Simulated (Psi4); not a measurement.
Psi4 was given this input:
```
memory 2 GB

molecule mol {
2 2
C    -0.004161    0.006410    0.418625
C    -0.002093   -0.803829   -0.823336
C     0.018426    0.691366   -0.931558
C    -0.016515    0.039816    1.679741
H    -0.913340   -1.326673   -1.078227
H     0.900249   -1.350230   -1.059838
H     0.937302    1.183945   -1.212994
H    -0.881453    1.207569   -1.231435
H    -0.016700    0.682813    2.521659
}

set {
  basis 6-31g
  reference uks
}

energy('blyp')
print_variables()
```

### Question
What does this run give for the total energy, <S^2>, nuclear repulsion energy?

### Answer

```yaml
total_energy: -154.2529 Eh
"<S^2>": 0.755
nuclear_repulsion_energy: 102.7324 Eh
```

These values belong to the state on which the SCF converged, which isn't shown to be the lowest.
